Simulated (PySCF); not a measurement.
H2O2, charge -1, doublet, at the geometry of the source list (a state made from the parent by changing its charge; the spin is typed, not shown lowest) (in this run its highest filled SCF level lies above zero, so its values depend strongly on the basis, on diffuse functions most of all); PySCF with CCSD(T)/6-31G*.

Here is a job for PySCF.
```python
from pyscf import gto, scf, cc

mol = gto.Mole()
mol.atom = '''
    O    -0.635400    0.005400    0.318000
    O     0.635200    0.012700   -0.318200
    H    -1.238900   -0.026000   -0.436000
    H     1.239100    0.007900    0.436200
'''
mol.basis = '6-31g*'
mol.charge = -1
mol.spin = 1
mol.verbose = 4
mol.build()

mf = scf.UHF(mol)
mf.kernel()

mycc = cc.CCSD(mf)
mycc.kernel()
et = mycc.ccsd_t()
print('E(CCSD(T)) = %.10f' % (mycc.e_tot + et))
```

Problem. What does PySCF print? Leave out banner, timings and long lists.

Solution. 
```
PySCF version 2.14.0

[INPUT] verbose = 4
[INPUT] num. atoms = 4
[INPUT] num. electrons = 19
[INPUT] charge = -1
[INPUT] spin (= nelec alpha-beta = 2S) = 1
[INPUT] symmetry False subgroup None
[INPUT] Mole.unit = angstrom
[INPUT] Symbol           X                Y                Z      unit          X                Y                Z       unit  Magmom
[INPUT]  1 O     -0.635400000000   0.005400000000   0.318000000000 AA   -1.200731979549   0.010204521073   0.600932907612 Bohr   0.0
[INPUT]  2 O      0.635200000000   0.012700000000  -0.318200000000 AA    1.200354034324   0.023999521782  -0.601310852837 Bohr   0.0
[INPUT]  3 H     -1.238900000000  -0.026000000000  -0.436000000000 AA   -2.341181695724  -0.049132879239  -0.823920590310 Bohr   0.0
[INPUT]  4 H      1.239100000000   0.007900000000   0.436200000000 AA    2.341559640949   0.014928836384   0.824298535535 Bohr   0.0

nuclear repulsion = 37.3048080088715
number of shells = 16
number of NR pGTOs = 62
number of NR cGTOs = 32
basis = 6-31g*
ecp = {}

******** <class 'pyscf.scf.uhf.UHF'> ********
method = UHF
initial guess = minao
damping factor = 0
level_shift factor = 0
DIIS = <class 'pyscf.scf.diis.CDIIS'>
diis_start_cycle = 1
diis_space = 8
diis_damp = 0
SCF conv_tol = 1e-09
SCF conv_tol_grad = None
SCF max_cycles = 50
direct_scf = True
direct_scf_tol = 1e-13
number electrons alpha = 10  beta = 9
Set gradient conv threshold to 3.16228e-05
init E= -150.668729601716

cycle= 1 E= -150.438193031478  delta_E= 0.231  |g|= 0.529  |ddm|= 2.09
cycle= 2 E= -150.516821878044  delta_E= -0.0786  |g|= 0.345  |ddm|= 1.32
cycle= 3 E= -150.558546742245  delta_E= -0.0417  |g|= 0.0349  |ddm|= 0.551
cycle= 4 E= -150.560191643705  delta_E= -0.00164  |g|= 0.0172  |ddm|= 0.132
cycle= 5 E= -150.560850201534  delta_E= -0.000659  |g|= 0.0109  |ddm|= 0.105
cycle= 6 E= -150.561373991707  delta_E= -0.000524  |g|= 0.00766  |ddm|= 0.139
cycle= 7 E= -150.561785050335  delta_E= -0.000411  |g|= 0.00521  |ddm|= 0.167
cycle= 8 E= -150.562064785599  delta_E= -0.00028  |g|= 0.00257  |ddm|= 0.208
cycle= 9 E= -150.562119582916  delta_E= -5.48e-05  |g|= 0.000919  |ddm|= 0.108
cycle= 10 E= -150.562123926216  delta_E= -4.34e-06  |g|= 0.0003  |ddm|= 0.0291
cycle= 11 E= -150.562124135347  delta_E= -2.09e-07  |g|= 0.000131  |ddm|= 0.00319
cycle= 12 E= -150.562124152147  delta_E= -1.68e-08  |g|= 5.37e-05  |ddm|= 0.000958
cycle= 13 E= -150.562124157377  delta_E= -5.23e-09  |g|= 1.47e-05  |ddm|= 0.000876
cycle= 14 E= -150.562124157569  delta_E= -1.92e-10  |g|= 7.6e-06  |ddm|= 0.000283
Extra cycle  E= -150.562124157682  delta_E= -1.13e-10  |g|= 5.41e-06  |ddm|= 4.53e-05
converged SCF energy = -150.562124157682  <S^2> = 0.76268829  2S+1 = 2.0126483

******** <class 'pyscf.cc.uccsd.UCCSD'> ********
CC2 = 0
CCSD nocc = (np.int64(10), np.int64(9)), nmo = (32, 32)
max_cycle = 50
direct = 0
conv_tol = 1e-07
conv_tol_normt = 1e-06
diis_space = 6
diis_start_cycle = 0
diis_start_energy_diff = 1e+09
Init t2, MP2 energy = -0.379475270285253
Init E_corr(UCCSD) = -0.379475270336536
cycle = 1  E_corr(UCCSD) = -0.378520486991876  dE = 0.000954783345  norm(t1,t2) = 0.0688139
cycle = 2  E_corr(UCCSD) = -0.386853574821734  dE = -0.00833308783  norm(t1,t2) = 0.0236893
cycle = 3  E_corr(UCCSD) = -0.388030604070723  dE = -0.00117702925  norm(t1,t2) = 0.0200363
cycle = 4  E_corr(UCCSD) = -0.390539249024924  dE = -0.00250864495  norm(t1,t2) = 0.0147405
cycle = 5  E_corr(UCCSD) = -0.390531580581874  dE = 7.66844305e-06  norm(t1,t2) = 0.00988657
cycle = 6  E_corr(UCCSD) = -0.390359976517266  dE = 0.000171604065  norm(t1,t2) = 0.00300446
cycle = 7  E_corr(UCCSD) = -0.390524022873086  dE = -0.000164046356  norm(t1,t2) = 0.00123367
cycle = 8  E_corr(UCCSD) = -0.390524686881052  dE = -6.64007965e-07  norm(t1,t2) = 0.000412685
cycle = 9  E_corr(UCCSD) = -0.390513643160544  dE = 1.10437205e-05  norm(t1,t2) = 0.000167596
cycle = 10  E_corr(UCCSD) = -0.39051396907862  dE = -3.25918075e-07  norm(t1,t2) = 5.4967e-05
cycle = 11  E_corr(UCCSD) = -0.390513461989199  dE = 5.07089421e-07  norm(t1,t2) = 2.03995e-05
cycle = 12  E_corr(UCCSD) = -0.3905140097881  dE = -5.47798902e-07  norm(t1,t2) = 9.81991e-06
cycle = 13  E_corr(UCCSD) = -0.390513764515794  dE = 2.45272306e-07  norm(t1,t2) = 4.8458e-06
cycle = 14  E_corr(UCCSD) = -0.390513598567701  dE = 1.65948093e-07  norm(t1,t2) = 3.22482e-06
cycle = 15  E_corr(UCCSD) = -0.390513520475605  dE = 7.80920956e-08  norm(t1,t2) = 2.95225e-06
cycle = 16  E_corr(UCCSD) = -0.390513512771224  dE = 7.70438141e-09  norm(t1,t2) = 2.70322e-06
cycle = 17  E_corr(UCCSD) = -0.390513667945167  dE = -1.55173944e-07  norm(t1,t2) = 2.26639e-06
cycle = 18  E_corr(UCCSD) = -0.390513629468435  dE = 3.84767325e-08  norm(t1,t2) = 1.25221e-06
cycle = 19  E_corr(UCCSD) = -0.390513604226947  dE = 2.52414877e-08  norm(t1,t2) = 5.59941e-07
UCCSD converged
E(UCCSD) = -150.9526377619088  E_corr = -0.3905136042269469
UCCSD(T) correction = -0.00690922730973045
E(CCSD(T)) = -150.9595469892
```
